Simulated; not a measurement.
# triplet SiNH3F−: levels of theory compared

Wanted: a comparison of 6 runs (UHF/STO-3G, UBLYP/STO-3G, UHSE06/STO-3G, RPA@PBE/STO-3G, UCCSD/STO-3G, FCI/STO-3G) of triplet SiNH3F−. 

The calculation is run with an electronic-structure code.

2 further runs of the same task are left out: 2 that didn't finish.

**1. The structure to begin with**

SiNH3F− has 6 atoms, charge -1, and is taken as a triplet. SMILES of the parent species: `N[SiH-]F`. The coordinates come from a GFN2-xTB relaxation. This is one conformer, not always the lowest. That shape belongs to the parent species and isn't relaxed for this state.

Bond lengths: N1–Si2 1.786 Å, Si2–F3 1.719 Å, N1–H4 1.014 Å, N1–H5 1.021 Å, Si2–H6 1.560 Å. Angles: N1–Si2–F3 97.4°, N1–Si2–H6 102.8°, F3–Si2–H6 93.1°, Si2–N1–H4 111.3°, Si2–N1–H5 115.3°, H4–N1–H5 107.1°.

**2. A single-point energy at UHF/STO-3G (run 1)**

input.yaml reads:

```yaml
crystal:
  periodic: [false, false, false]
  atoms:
    - symbol: N
      position_ang: [-0.706270, 0.064100, -0.656360]
    - symbol: Si
      position_ang: [-0.018400, -0.572650, 0.864030]
    - symbol: F
      position_ang: [1.343770, -1.362790, 0.175370]
    - symbol: H
      position_ang: [-1.421390, 0.759670, -0.473570]
    - symbol: H
      position_ang: [-0.032070, 0.487510, -1.296370]
    - symbol: H
      position_ang: [0.834370, 0.624160, 1.386900]
basis:
  gaussian:
    orbitals: STO-3G
total_charge: -1
magnetization:
  spin_polarized: true
  initial_magnetization: 2
hamiltonian:
  xc: hf
accuracy: high
```

On the command line:

```bash
$ dft run input.yaml --threads 1 --pin off --max-ram 2610MiB --events-out events.jsonl --progress --plain --runs-dir runs
```

The log of the run:

```text
Warning: RAYON_NUM_THREADS=1 ignored (pool sized by the plan → 1); use --threads N
Functional definition: HF
  name "HF"
  exchange = exact_x
  correlation = 0
409 factors; integrals over basis functions are off by at most 1.1e-8 eV
mean field evaluation 1: about -11935.6625 eV, gradient 8.2e0 eV
mean field evaluation 2: about -11935.8313 eV, gradient 8.3e0 eV
mean field evaluation 4: about -11936.8679 eV, gradient 1.2e0 eV
mean field evaluation 8: about -11936.9319 eV, gradient 1.5e-2 eV
mean field -11936.93077589 eV, -438.6741148716 hartree, gradient 2.8e-8 eV, S^2 2.008690; 0 other end points of the search recorded, 0 dependent functions left out
reference -11936.93077589 eV, -438.6741148716 hartree; 18, 16 occupied and 4, 6 virtual orbitals, 409 factors
Total energy: -11936.93077589 eV, -438.6741148716 hartree
```

Wall time 0.2 s (1 thread of Arm Neoverse V1, shared host).

**3. The energy at UBLYP/STO-3G (run 2)**

in.yaml reads:

```yaml
crystal:
  periodic: [false, false, false]
  atoms:
    - symbol: "N"
      position_ang: [-0.706270, 0.064100, -0.656360]
    - symbol: Si
      position_ang: [-0.018400, -0.572650, 0.864030]
    - symbol: F
      position_ang: [1.343770, -1.362790, 0.175370]
    - symbol: H
      position_ang: [-1.421390, 0.759670, -0.473570]
    - symbol: H
      position_ang: [-0.032070, 0.487510, -1.296370]
    - symbol: H
      position_ang: [0.834370, 0.624160, 1.386900]
basis:
  gaussian:
    orbitals: STO-3G
total_charge: -1
magnetization:
  spin_polarized: true
  initial_magnetization: 2
hamiltonian:
  xc: {name: BLYP}
accuracy: high
```

On the command line:

```bash
$ dft run in.yaml --threads 1 --pin off --max-ram 2610MiB --events-out events.jsonl --progress --plain --runs-dir runs
```

The log of the run:

```text
Warning: RAYON_NUM_THREADS=1 ignored (pool sized by the plan → 1); use --threads N
Functional definition: BLYP
  name "BLYP"
  parameter beta = 0.0042
  parameter a = 0.04918
  parameter b = 0.132
  parameter c = 0.2533
  parameter d = 0.349
  exchange = b88_x(beta = beta)
  correlation = lyp_c(a = a, b = b, c = c, d = d)
409 factors; integrals over basis functions are off by at most 1.1e-8 eV
mean field evaluation 1: about -11957.7398 eV, gradient 3.2e1 eV
mean field evaluation 2: about -11958.1904 eV, gradient 2.3e1 eV
mean field evaluation 4: about -11967.5926 eV, gradient 8.3e0 eV
mean field evaluation 8: about -11968.2481 eV, gradient 5.6e-2 eV
mean field evaluation 16: about -11968.2180 eV, gradient 2.6e-5 eV
mean field evaluation 32: about -11967.8734 eV, gradient 4.9e0 eV
mean field -11968.21801811 eV, -439.8238998159 hartree, gradient 3.6e-8 eV, S^2 2.000553; 3 other end points of the search recorded, 0 dependent functions left out
reference -11968.21805415 eV, -439.8239011405 hartree; 18, 16 occupied and 4, 6 virtual orbitals, 409 factors
Total energy: -11968.21805415 eV, -439.8239011405 hartree
```

It took 2.9 s on 1 thread of Arm Neoverse V1, shared host; peak memory 0.14 GiB.

Runs 3 to 5 aren't shown in full; the table further down has their settings and results.

**4. A single-point energy at FCI/STO-3G (run 6)**

molecule.yaml reads:

```yaml
crystal:
  periodic: [false, false, false]
  atoms:
    - {symbol: N, position_ang: [-0.706270, 0.064100, -0.656360]}
    - {symbol: Si, position_ang: [-0.018400, -0.572650, 0.864030]}
    - {symbol: F, position_ang: [1.343770, -1.362790, 0.175370]}
    - {symbol: H, position_ang: [-1.421390, 0.759670, -0.473570]}
    - {symbol: H, position_ang: [-0.032070, 0.487510, -1.296370]}
    - {symbol: H, position_ang: [0.834370, 0.624160, 1.386900]}
basis:
  gaussian:
    orbitals: STO-3G
total_charge: -1
magnetization:
  spin_polarized: true
  initial_magnetization: 2
correlation:
  method: fci
  frozen_orbitals: {F: 1, H: 0, "N": 1, Si: 5}
accuracy: high
```

On the command line:

```bash
$ dft run molecule.yaml --threads 1 --pin off --max-ram 2610MiB --events-out events.jsonl --progress --plain --runs-dir runs
```

The log of the run:

```text
Warning: RAYON_NUM_THREADS=1 ignored (pool sized by the plan → 1); use --threads N
[... 4 set-up lines as earlier in the session ...]
409 factors; integrals over basis functions are off by at most 1.1e-8 eV
mean field evaluation 1: about -11935.6625 eV, gradient 8.2e0 eV
mean field evaluation 2: about -11935.8313 eV, gradient 8.3e0 eV
mean field evaluation 4: about -11936.8679 eV, gradient 1.2e0 eV
mean field evaluation 8: about -11936.9319 eV, gradient 1.5e-2 eV
mean field -11936.93077589 eV, -438.6741148716 hartree, gradient 2.8e-8 eV, S^2 2.008690; 0 other end points of the search recorded, 0 dependent functions left out
mean field evaluation 16: about -11936.6795 eV, gradient 5.5e-1 eV
7 core orbitals not correlated: weight in the atoms' cores, before any rotation towards them, 1.000 or more for the frozen orbitals, at most 0.000 for the correlated occupied ones
reference -11936.85406871 eV, -438.6712959349 hartree; 11, 9 occupied and 4, 6 virtual orbitals, 409 factors
state -11939.80178473 eV, -438.7796225003 hartree
Total energy: -11939.80178473 eV, -438.7796225003 hartree
```

Run time: 73 s. Hardware: 1 thread of Arm Neoverse V1, shared host; peak memory 0.72 GiB.

**5. All runs side by side**

```
run           level  frozen core orbitals  energy (Eh)   ⟨S²⟩  wall time
  1      UHF/STO-3G                     –  -438.674115  2.009      0.2 s
  2    UBLYP/STO-3G                     –  -439.823901  2.001      2.9 s
  3   UHSE06/STO-3G                     –  -439.654256  2.001      3.6 s
  4  RPA@PBE/STO-3G                     7  -438.854399  2.001      5.1 s
  5    UCCSD/STO-3G                     7  -438.775835  2.009     0.44 s
  6      FCI/STO-3G                     7  -438.779623      –       73 s
```

**6. Outcome**

```
                                          quantity          value
                               run 6: total energy  -438.77962 Eh
run 6: correlation energy (7 core orbitals frozen)     -108.3 mEh
```

In words: Against full CI in this basis: UHF +105.5 mEh; UCCSD +3.8 mEh. Totals of different functionals can't be ranked against each other. In runs 1, 2, 3, 4, 5, 6 the basis is minimal, so the values are rough. All runs together took 85 s, the longest 73 s.
